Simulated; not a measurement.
Species: NH, charge 0, multiplicity 1 (an excited state, run on a closed-shell restricted reference; the ground state of NH is the triplet). SMILES: [NH]
Geometry: optimised at B3LYP-D3(BJ)/def2-TZVP.

Wanted: vertical ionisation energy (from the excited singlet to the doublet state of charge +1; each state is the SCF solution reached for its spin; the UHF <S^2> is 1.24 for the doublet (pure: 0.75); for the doublet T1 is 0.109; for the singlet the Hartree-Fock reference is unstable and T1 is 0.008), in eV. Cores are frozen in MP2, double hybrids, RPA and coupled cluster. Open shells: UHF or UKS. Spin-orbit coupling is left out. Non-relativistic. CBS(X,Y): correlation extrapolated as X^-3; Hartree-Fock from the larger set.

| level | program | vertical ionisation energy (eV) |
|---|---|---|
| HF/aug-cc-pVQZ | unnamed code | 9.73 |

### Question
What does CCSD(T)/CBS(aug-cc-pVTZ,aug-cc-pVQZ) give?

### Answer
11.65 eV, so HF/aug-cc-pVQZ differs from it by -1.92 eV.
